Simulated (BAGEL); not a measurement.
# [C2H4N3]+ (SMILES c1n[nH]c[nH+]1): HF/STO-3G (density fitting with qzvpp-jkfit)

What is the vertical ionisation energy of [C2H4N3]+ at HF/STO-3G (density fitting with qzvpp-jkfit)? 

The results are computed with BAGEL 1.2.2.

**1. The system as given**

The species is [C2H4N3]+ (9 atoms), meant as a singlet with charge +1. As SMILES, `c1n[nH]c[nH+]1`. The coordinates come from a GFN2-xTB relaxation.

Bond lengths: C1–N2 1.294 Å, N2–N3 1.327 Å, N3–C4 1.323 Å, C1–N5 1.365 Å, C4–N5 1.334 Å, C1–H6 1.073 Å, N3–H7 1.016 Å, C4–H8 1.075 Å, N5–H9 1.014 Å. Some angles: C1–N2–N3 106.1°, N2–C1–N5 109.9°, N2–N3–C4 111.1°, N3–C4–N5 106.4°, C1–N5–C4 106.4°, N2–C1–H6 124.6°, N5–C1–H6 125.5°, N2–N3–H7 119.9°, C4–N3–H7 129.0°, N3–C4–H8 126.9°.

**2. A single-point energy at HF/STO-3G (density fitting with qzvpp-jkfit)**

Contents of calc.json:

```json
{ "bagel" : [

{
  "title" : "molecule",
  "basis" : "sto-3g",
  "df_basis" : "qzvpp-jkfit",
  "angstrom" : "true",
  "geometry" : [
    { "atom" : "C", "xyz" : [      -0.139140,       1.115880,      -0.445260 ] },
    { "atom" : "N", "xyz" : [       0.935270,       0.527560,      -0.861940 ] },
    { "atom" : "N", "xyz" : [       0.943800,      -0.670420,      -0.291730 ] },
    { "atom" : "C", "xyz" : [      -0.118210,      -0.837920,       0.479500 ] },
    { "atom" : "N", "xyz" : [      -0.825550,       0.289800,       0.397650 ] },
    { "atom" : "H", "xyz" : [      -0.438690,       2.106710,      -0.726030 ] },
    { "atom" : "H", "xyz" : [       1.706380,      -1.315750,      -0.479090 ] },
    { "atom" : "H", "xyz" : [      -0.364160,      -1.709530,       1.058030 ] },
    { "atom" : "H", "xyz" : [      -1.699700,       0.493690,       0.868860 ] }
  ]
},

{ "title" : "hf", "charge" : 1 },

{ "title" : "print", "file" : "orbitals.molden", "orbitals" : "true" }

]}
```

The run is started by

```sh
BAGEL_NUM_THREADS=1 BAGEL calc.json > calc.out
```

Output:

```text
* using 1 threads per process

  ===============================================================
  ===============================================================

  *** Geometry ***

  { "atom" : "C", "xyz" : [     -0.262936,      2.108708,     -0.841419 ] },
  { "atom" : "N", "xyz" : [      1.767404,      0.996944,     -1.628831 ] },
  { "atom" : "N", "xyz" : [      1.783524,     -1.266910,     -0.551290 ] },
  { "atom" : "C", "xyz" : [     -0.223385,     -1.583439,      0.906124 ] },
  { "atom" : "N", "xyz" : [     -1.560063,      0.547643,      0.751450 ] },
  { "atom" : "H", "xyz" : [     -0.829004,      3.981105,     -1.371998 ] },
  { "atom" : "H", "xyz" : [      3.224591,     -2.486407,     -0.905349 ] },
  { "atom" : "H", "xyz" : [     -0.688163,     -3.230544,      1.999387 ] },
  { "atom" : "H", "xyz" : [     -3.211967,      0.932939,      1.641907 ] },

  Number of auxiliary basis functions:      453

  Since a DF basis is specified, we compute 2- and 3-index integrals:
    o Being stored without compression. Storage requirement is 0.003 GB

  Number of basis functions:       29
  Number of electrons      :       37

    * METHOD: MOLECULE                             0.15

  *** RHF ***

  === Nuclear Repulsion ===
   176.4991413242

      * DIIS with orbital gradients will be used.

  === RHF iteration (sto-3g) ===
      0       -238.07117482          0.01717641           0.02
      1       -238.13846589          0.00767050           0.02
      2       -238.15249858          0.00140410           0.02
      3       -238.15326257          0.00051699           0.02
      4       -238.15337653          0.00019486           0.02
      5       -238.15340425          0.00006356           0.02
      6       -238.15340735          0.00001299           0.02
      7       -238.15340743          0.00000531           0.02
      8       -238.15340744          0.00000191           0.02
      9       -238.15340744          0.00000047           0.02
     10       -238.15340744          0.00000016           0.02
     11       -238.15340744          0.00000007           0.02
     12       -238.15340744          0.00000003           0.02
     13       -238.15340744          0.00000002           0.02
     14       -238.15340744          0.00000000           0.02
    * SCF iteration converged.

    * Permanent dipole moment:
           (    0.847318,     0.803017,    -0.936696) a.u.

    * METHOD: HF                                   0.33

    * METHOD: PRINT                                0.00

  ===============================================================
```

Wall time 0.65 s (1 thread of Arm Neoverse V2, shared host); peak memory 0.085 GiB.

**3. Doublet [C2H4N3]2+ at the same level**

Contents of input.json:

```json
{ "bagel" : [

{
  "title" : "molecule",
  "basis" : "sto-3g",
  "df_basis" : "qzvpp-jkfit",
  "angstrom" : true,
  "geometry" : [
    { "atom" : "C", "xyz" : [      -0.139140,       1.115880,      -0.445260 ] },
    { "atom" : "N", "xyz" : [       0.935270,       0.527560,      -0.861940 ] },
    { "atom" : "N", "xyz" : [       0.943800,      -0.670420,      -0.291730 ] },
    { "atom" : "C", "xyz" : [      -0.118210,      -0.837920,       0.479500 ] },
    { "atom" : "N", "xyz" : [      -0.825550,       0.289800,       0.397650 ] },
    { "atom" : "H", "xyz" : [      -0.438690,       2.106710,      -0.726030 ] },
    { "atom" : "H", "xyz" : [       1.706380,      -1.315750,      -0.479090 ] },
    { "atom" : "H", "xyz" : [      -0.364160,      -1.709530,       1.058030 ] },
    { "atom" : "H", "xyz" : [      -1.699700,       0.493690,       0.868860 ] }
  ]
},

{ "title" : "uhf", "charge" : 2, "nopen" : 1 },

{ "title" : "print", "file" : "orbitals.molden", "orbitals" : true }

]}
```

The run is started by

```sh
BAGEL_NUM_THREADS=1 BAGEL input.json > input.out
```

Output:

```text
* using 1 threads per process

  ===============================================================
  ===============================================================

  *** Geometry ***

  { "atom" : "C", "xyz" : [     -0.262936,      2.108708,     -0.841419 ] },
  { "atom" : "N", "xyz" : [      1.767404,      0.996944,     -1.628831 ] },
  { "atom" : "N", "xyz" : [      1.783524,     -1.266910,     -0.551290 ] },
  { "atom" : "C", "xyz" : [     -0.223385,     -1.583439,      0.906124 ] },
  { "atom" : "N", "xyz" : [     -1.560063,      0.547643,      0.751450 ] },
  { "atom" : "H", "xyz" : [     -0.829004,      3.981105,     -1.371998 ] },
  { "atom" : "H", "xyz" : [      3.224591,     -2.486407,     -0.905349 ] },
  { "atom" : "H", "xyz" : [     -0.688163,     -3.230544,      1.999387 ] },
  { "atom" : "H", "xyz" : [     -3.211967,      0.932939,      1.641907 ] },

  Number of auxiliary basis functions:      453

  Since a DF basis is specified, we compute 2- and 3-index integrals:
    o Being stored without compression. Storage requirement is 0.003 GB

  Number of basis functions:       29
  Number of electrons      :       37

    * METHOD: MOLECULE                             0.15

  *** Open-shell HF ***

  === Nuclear Repulsion ===
   176.4991413242

      * DIIS with orbital gradients will be used.

  === UHF iteration (sto-3g) ===
      0       -237.44674081          0.04313291           0.03
      1       -237.57173744          0.01677928           0.03
      2       -237.58763564          0.00845984           0.03
      3       -237.59369636          0.00257173           0.03
      4       -237.59727281          0.00179333           0.03
      5       -237.59987004          0.00116610           0.03
      6       -237.60164304          0.00065063           0.03
      7       -237.60208765          0.00041511           0.03
      8       -237.60242508          0.00028086           0.03
      9       -237.60250646          0.00013647           0.03
[... 32 lines of this table left out ...]
     42       -237.60253862          0.00000006           0.03
     43       -237.60253862          0.00000002           0.03
     44       -237.60253862          0.00000001           0.03
     45       -237.60253862          0.00000001           0.03
    * SCF iteration converged.

    * S^2 (UHF) is 0.8499

    * Permanent dipole moment:
           (    0.830708,     0.435725,    -0.744969) a.u.

    * METHOD: UHF                                  1.63

    * METHOD: PRINT                                0.00

  ===============================================================
```

Wall time 1.9 s (1 thread of Arm Neoverse V2, shared host); peak memory 0.085 GiB.

**4. What came out**

Level: HF/STO-3G (density fitting with qzvpp-jkfit).

| quantity | value |
| --- | --- |
| singlet [C2H4N3]+: total energy | -238.15341 Eh |
| singlet [C2H4N3]+: HOMO energy | -16.04 eV |
| singlet [C2H4N3]+: LUMO energy | -0.28 eV |
| singlet [C2H4N3]+: HOMO–LUMO gap | 15.76 eV |
| doublet [C2H4N3]2+: total energy | -237.60254 Eh |
| doublet [C2H4N3]2+: ⟨S²⟩ | 0.850 |
| vertical ionisation energy (to the doublet dication) | 14.990 eV |

What this shows: Removing an electron at fixed nuclei costs 14.99 eV (346 kcal/mol). The negative HOMO energy of the first species, 16.04 eV, lies 1.05 eV above that difference. In a minimal basis such a difference can be off by several eV, whatever the method.
